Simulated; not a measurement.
C8H18 can be A, `CCC(C)(CC)CC`, or B, `CC(C)C(C)C(C)C`.

Computed with an electronic-structure code on PBE0-D4/def2-TZVP structures; ΔE is electronic, products minus reactants. CCSD(T)/CBS is the MP2 limit (def2-TZVPP, def2-QZVPP) plus CCSD(T) − MP2 in def2-TZVPP, frozen cores. Functionals use def2-TZVPP. One conformer a species, not always the lowest.

(1) Which is lower in electronic energy at CCSD(T)/CBS, and by how much? (Estimate.)

(2) Give E(B) − E(A) in kcal/mol with B2PLYP, HF/def2-TZVPP, PBE0-D4, CCSD(T)/def2-TZVPP, ωB97M-V, BLYP-D4, CCSD(T)/def2-SVP. (Best estimate.)

Largest T1 diagnostic: 0.009.

Results:

(1) The calculation gave: A, by 1.7 kcal/mol.

(2) The program gave: B2PLYP 1.4, HF/def2-TZVPP 1.0, PBE0-D4 1.7, CCSD(T)/def2-TZVPP 1.6, ωB97M-V 1.7, BLYP-D4 1.5, CCSD(T)/def2-SVP 1.7. None reverses the order clearly.

Leaving LDA and LC-ωPBE aside and taking each functional with its dispersion term where it has one, the values, not all of them listed here, spread over 0.4 kcal/mol, from B2PLYP to PBE-QIDH. LDA lies +0.8 kcal/mol from PBE without D4.

Wall times of runs on species here (26 atoms): PBE0-D4/def2-TZVPP single point (2 runs), 2.1 to 2.6 s each; CCSD(T)/def2-TZVPP single point (2 runs), 22 to 46 s each. They ran on one NVIDIA H100 GPU, with 6 threads (processor not recorded). Some GPUs were shared, and the program was a development build.
